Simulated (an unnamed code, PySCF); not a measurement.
System: C3H5O2 (charge 0, doublet). It need not be the lowest isomer of its formula. 
Geometry from a B3LYP-D3(BJ)/def2-TZVP (unnamed code) optimisation:
```xyz
10

C     -1.9580     0.1829     0.3853
C     -0.6948     0.6055    -0.2506
C      0.5331    -0.1247    -0.0515
O      0.6565    -1.1247     0.6306
O      1.5843     0.4263    -0.7215
H     -2.3564     0.9767     1.0278
H     -1.8127    -0.7158     0.9815
H     -2.7298    -0.0091    -0.3690
H     -0.6638     1.4817    -0.8848
H      2.3551    -0.1278    -0.5275
```
Charge 0, spin multiplicity 2.


Quantity: enthalpy of formation at 298 K (from the atomisation energy, B3LYP-D3(BJ)/def2-TZVP harmonic zero-point and thermal terms from PySCF, and the atoms' enthalpies of formation in the G2/97 table; no spin-orbit terms, and no core term in the frozen-core levels), in kJ/mol. Correlated levels leave the core frozen unless marked. Open shells are spin-unrestricted. No spin-orbit coupling. No relativistic terms. The coupled-cluster limit lacks core correlation, which all-electron functionals hold. CBS(X,Y): correlation extrapolated as X^-3; Hartree-Fock from the larger set. [CCSD(T)-MP2]/basis is that difference in the basis named.

```tsv
level	program	enthalpy of formation at 298 K (kJ/mol)
HF/cc-pVTZ	unnamed code	919.8
HF/cc-pVQZ	unnamed code	913.8
PBE/def2-TZVPD	unnamed code	-420.2
r2SCAN/def2-TZVPD	unnamed code	-316.4
```

Problem. Estimate the value at RI-MP2/CBS(cc-pVTZ,cc-pVQZ)+[CCSD(T)-MP2]/cc-pVTZ as computed with the unnamed code.

Solution. -273.3 kJ/mol, so r2SCAN/def2-TZVPD differs from it by -43.1 kJ/mol.
